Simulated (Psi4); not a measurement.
# BNH3 (SMILES B[NH]): UHF/cc-pVDZ-DK (sfX2C, sweep point 1)

Aim: the vertical doublet–quartet gap of BNH3 at UHF/cc-pVDZ-DK (sfX2C, sweep point 1), from 2 runs. 

The results are computed with Psi4 1.11.

### Step 1. Starting point

BNH3: 5 atoms, total charge 0, spin state doublet. SMILES: `B[NH]`. Geometry: relaxed at PBE0-D4/def2-TZVP.

Bond lengths: B1–N2 1.329 Å, B1–H3 1.210 Å, B1–H4 1.204 Å, N2–H5 0.999 Å. Angles: B1–N2–H5 163.9°, N2–B1–H3 118.8°, N2–B1–H4 121.2°, H3–B1–H4 119.9°.

### Step 2. The energy at UHF/cc-pVDZ-DK (sfX2C, sweep point 1)

The input, job.dat:

```
memory 1600 MB

molecule {
  0 2
  B     -0.310800    -0.370100    -0.091600
  N      0.531200     0.655200    -0.019800
  H     -0.414800    -1.107400     0.862500
  H     -0.964100    -0.573100    -1.081900
  H      1.208400     1.321700     0.289300
  symmetry c1
}

set {
  basis cc-pVDZ-DK
  reference uhf
  puream true
  scf_type pk
  maxiter 150
  relativistic x2c
}

energy('hf')
print_variables()
```

Started as:

```bash
$ psi4 job.dat job.out -n 1
```

job.out (excerpt; [...] marks lines left out):

```text
[...]
  Running in c1 symmetry.
[...]
  Nuclear repulsion =   27.148135806541628
[...]
  Multiplicity = 2
[...]
  Nalpha       = 8
  Nbeta        = 7
[...]
    Number of basis functions: 43
[...]
    WARNING: The X2C and Dirac Hamiltonians have substatially different eigenvalues!
             This is probably caused by the recontraction of the basis set.
[...]
   @UHF iter   1:   -80.77177727536747   -8.29237e-01   8.31987e-03 DIIS/ADIIS
[...]
   @UHF iter  12:   -80.88242881924575   -1.50691e-08   2.83480e-07 DIIS
[...]
   @S^2 Observed:                7.746976225E-01
[...]
    Orbital Energies [Eh]
    ---------------------
    Alpha Occupied:
       1A    -15.609024     2A     -7.599071     3A     -1.190116
       4A     -0.772767     5A     -0.602366     6A     -0.581105
       7A     -0.479359     8A     -0.423630
    Alpha Virtual:
       9A      0.154944    10A      0.186081    11A      0.261716
      12A      0.292933    13A      0.346111    14A      0.412995
      15A      0.481702    16A      0.517368    17A      0.611961
      18A      0.757199    19A      0.825543    20A      0.864482
      21A      0.908313    22A      0.969403    23A      1.058533
      24A      1.075538    25A      1.246823    26A      1.320992
[...]
  @UHF Final Energy:   -80.88242881924575
   => Energetics <=
    Nuclear Repulsion Energy =             27.1481358065416281
    One-Electron Energy =                -162.3354940691930892
    Two-Electron Energy =                  54.3049294434057117
    Total Energy =                        -80.8824288192457459
  UHF NO Occupations:
  HONO-2 :    6  A 1.9969006
  HONO-1 :    7  A 1.9940580
[...]
 Multipole Moments:
 ------------------------------------------------------------------------------------
     Multipole            Electronic (a.u.)      Nuclear  (a.u.)        Total (a.u.)
 ------------------------------------------------------------------------------------
 L = 1.  Multiply by 2.5417464519 to convert [e a0] to [Debye]
 Dipole X            :          0.5995643           -0.1195010            0.4800632
 Dipole Y            :          0.8127542           -0.2989976            0.5137567
 Dipole Z            :         -0.0791981            0.2333867            0.1541886
 Magnitude           :                                                    0.7198477
[...]
```

It took 1.6 s on 1 thread of Intel Xeon Platinum 8375C at 2.90GHz (Ice Lake), shared host; peak memory 0.21 GiB.

### Step 3. The quartet, same level

The input, bh3n.inp:

```
memory 1.6 GB

molecule {
  0 4
  B     -0.310800    -0.370100    -0.091600
  N      0.531200     0.655200    -0.019800
  H     -0.414800    -1.107400     0.862500
  H     -0.964100    -0.573100    -1.081900
  H      1.208400     1.321700     0.289300
  symmetry c1
}

set {
  basis        cc-pVDZ-DK
  reference    uhf
  puream       true
  scf_type     pk
  maxiter      150
  relativistic x2c
}

e_tot, wfn = energy("scf", return_wfn=True)
print_variables()
```

Started as:

```bash
$ psi4 -i bh3n.inp -o bh3n.out -n 1
```

bh3n.out (excerpt; [...] marks lines left out):

```text
[...]
  Running in c1 symmetry.
[...]
  Nuclear repulsion =   27.148135806541628
[...]
  Multiplicity = 4
[...]
  Nalpha       = 9
  Nbeta        = 6
[...]
    Number of basis functions: 43
[...]
    WARNING: The X2C and Dirac Hamiltonians have substatially different eigenvalues!
             This is probably caused by the recontraction of the basis set.
[...]
   @UHF iter   1:   -80.63433819985504   -6.91797e-01   5.33503e-03 ADIIS/DIIS
[...]
   @UHF iter  11:   -80.68676824473076   -1.30327e-08   5.39948e-07 DIIS
[...]
   @S^2 Observed:                3.779057616E+00
[...]
    Orbital Energies [Eh]
    ---------------------
    Alpha Occupied:
       1A    -15.741397     2A     -7.554885     3A     -1.335752
       4A     -0.870983     5A     -0.699057     6A     -0.690216
       7A     -0.587835     8A     -0.433781     9A     -0.186437
    Alpha Virtual:
      10A      0.127985    11A      0.258219    12A      0.281362
      13A      0.331860    14A      0.426242    15A      0.461826
      16A      0.482473    17A      0.558891    18A      0.737714
      19A      0.833643    20A      0.841397    21A      0.855533
      22A      0.857606    23A      0.971407    24A      1.010482
      25A      1.223547    26A      1.255401    27A      1.345236
[...]
  @UHF Final Energy:   -80.68676824473076
   => Energetics <=
    Nuclear Repulsion Energy =             27.1481358065416281
    One-Electron Energy =                -161.4848988645964880
    Two-Electron Energy =                  53.6499948133240920
    Total Energy =                        -80.6867682447307573
  UHF NO Occupations:
  HONO-2 :    7  A 1.0000000
  HONO-1 :    8  A 1.0000000
[...]
 Multipole Moments:
 ------------------------------------------------------------------------------------
     Multipole            Electronic (a.u.)      Nuclear  (a.u.)        Total (a.u.)
 ------------------------------------------------------------------------------------
 L = 1.  Multiply by 2.5417464519 to convert [e a0] to [Debye]
 Dipole X            :          1.4313106           -0.1195010            1.3118096
 Dipole Y            :          1.8040079           -0.2989976            1.5050103
 Dipole Z            :          0.0250667            0.2333867            0.2584534
 Magnitude           :                                                    2.0131315
[...]
```

It took 1.6 s on 1 thread of Intel Xeon Platinum 8375C at 2.90GHz (Ice Lake), shared host; peak memory 0.21 GiB.

### Step 4. Outcome

At UHF/cc-pVDZ-DK (sfX2C, sweep point 1):

| quantity | value |
| --- | --- |
| doublet: total energy | -80.88243 Eh |
| doublet: dipole moment | 1.83 D |
| doublet: HOMO energy (highest over α and β) | -11.53 eV |
| doublet: LUMO energy (lowest over α and β) | 2.63 eV |
| doublet: ⟨S²⟩ | 0.775 |
| quartet: total energy | -80.68677 Eh |
| quartet: dipole moment | 5.12 D |
| quartet: HOMO energy (highest over α and β) | -5.07 eV |
| quartet: LUMO energy (lowest over α and β) | 0.13 eV |
| quartet: ⟨S²⟩ | 3.779 |
| vertical energy of the quartet above the doublet | 5.324 eV |

What this shows: At this shape the quartet lies 5.32 eV (514 kJ/mol) above the doublet.
